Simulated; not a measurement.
# PF3 (phosphorus trifluoride): HF/3-21G

What is the energy change on altering one bond length of PF3 (phosphorus trifluoride) at HF/3-21G? 

Program for the calculation: unnamed code.

38 further runs of the same task are left out: 6 that didn't finish, 32 set aside as unsound or not needed.

### Step 1. The structure to begin with

PF3 has 4 atoms, charge 0, and is taken as a singlet. SMILES: `FP(F)F`. Geometry: relaxed at PBE0-D4/def2-TZVP.

Bond lengths: F1–P2 1.572 Å, P2–F3 1.572 Å, P2–F4 1.572 Å. Angles: F1–P2–F3 97.6°, F1–P2–F4 97.6°, F3–P2–F4 97.6°.

### Step 2. A single-point energy at HF/3-21G

Input file job.yaml:

```yaml
crystal:
  periodic: [false, false, false]
  atoms:
    - {symbol: F, position_ang: [0.834400, -0.663200, 0.874500]}
    - {symbol: P, position_ang: [-0.297500, 0.314600, 0.392300]}
    - {symbol: F, position_ang: [-1.061900, -0.696500, -0.536900]}
    - {symbol: F, position_ang: [0.525000, 1.045200, -0.730000]}
basis:
  gaussian: {orbitals: 3-21G.json}
total_charge: 0
hamiltonian: {xc: hf}
accuracy: high
output: {orbitals: {seedname: orbitals}}
```

The basis set 3-21G is read from a file made from the Basis Set Exchange's data (not shown).

The run is started by

```console
$ dft run job.yaml --threads 1 --pin off --max-ram 3480MiB --events-out events.jsonl --progress --plain --runs-dir runs
```

The log of the run:

```text
Warning: RAYON_NUM_THREADS=1 ignored (pool sized by the plan → 1); use --threads N
Functional definition: HF
  name "HF"
  exchange = exact_x
  correlation = 0
811 factors; integrals over basis functions are off by at most 2.1e-9 eV
mean field evaluation 1: about -17297.6608 eV, gradient 3.4e1 eV
mean field evaluation 2: about -17297.9280 eV, gradient 3.5e1 eV
mean field evaluation 4: about -17300.1799 eV, gradient 1.8e0 eV
mean field evaluation 8: about -17300.2125 eV, gradient 1.1e-1 eV
mean field evaluation 16: about -17300.2126 eV, gradient 2.8e-8 eV
mean field -17300.21255841 eV, -635.7710850164 hartree, gradient 2.8e-8 eV, S^2 0.000000; 0 other end points of the search recorded, 0 dependent functions left out
reference -17300.21255841 eV, -635.7710850164 hartree; 21, 21 occupied and 19, 19 virtual orbitals, 811 factors
Total energy: -17300.21255841 eV, -635.7710850164 hartree
```

Run time: 0.3 s. Hardware: 1 thread of Arm Neoverse V1, shared host.

### Step 3. The distorted shape

Input file job.yaml:

```yaml
crystal:
  periodic: [false, false, false]
  atoms:
    - {symbol: F, position_ang: [0.423128, -1.028519, 1.435680]}
    - {symbol: P, position_ang: [-0.708772, -0.050719, 0.953480]}
    - {symbol: F, position_ang: [-1.473172, -1.061819, 0.024280]}
    - {symbol: F, position_ang: [0.525000, 1.045200, -0.730000]}
basis:
  gaussian:
    orbitals: 3-21G.json
hamiltonian:
  xc: hf
accuracy: high
output:
  orbitals: {seedname: orbitals}
```

The basis set 3-21G is read from a file made from the Basis Set Exchange's data (not shown).

The run is started by

```console
$ dft run job.yaml --threads 1 --pin off --max-ram 3480MiB --events-out events.jsonl --progress --plain --runs-dir runs
```

The log of the run:

```text
Warning: RAYON_NUM_THREADS=1 ignored (pool sized by the plan → 1); use --threads N
Functional definition: HF
  name "HF"
  exchange = exact_x
  correlation = 0
774 factors; integrals over basis functions are off by at most 3.6e-9 eV
mean field evaluation 1: about -17291.5272 eV, gradient 4.5e1 eV
mean field evaluation 2: about -17291.7177 eV, gradient 4.6e1 eV
mean field evaluation 4: about -17296.4894 eV, gradient 4.6e0 eV
mean field evaluation 8: about -17296.6089 eV, gradient 9.1e-1 eV
mean field evaluation 16: about -17296.6136 eV, gradient 2.3e-7 eV
mean field -17296.61364129 eV, -635.6388272516 hartree, gradient 1.3e-8 eV, S^2 0.000000; 0 other end points of the search recorded, 0 dependent functions left out
reference -17296.61364129 eV, -635.6388272516 hartree; 21, 21 occupied and 19, 19 virtual orbitals, 774 factors
Total energy: -17296.61364129 eV, -635.6388272516 hartree
```

Run time: 0.3 s. Hardware: 1 thread of Arm Neoverse V1, shared host.

### Step 4. Results

At HF/3-21G:

```
                                                         quantity          value
                                        first shape: total energy  -635.77109 Eh
                                         first shape: HOMO energy      -12.76 eV
                                         first shape: LUMO energy        4.45 eV
                                       first shape: HOMO–LUMO gap       17.21 eV
                                    distorted shape: total energy  -635.63883 Eh
                                     distorted shape: HOMO energy      -11.74 eV
                                     distorted shape: LUMO energy        0.06 eV
                                   distorted shape: HOMO–LUMO gap       11.80 eV
energy change with the P2–F4 bond stretched from 1.572 to 2.357 Å       3.599 eV
```

With the P2–F4 bond stretched from 1.572 to 2.357 Å the energy rises by 3.60 eV (347 kJ/mol). The first shape isn't relaxed at this level, so the change isn't measured from a minimum.
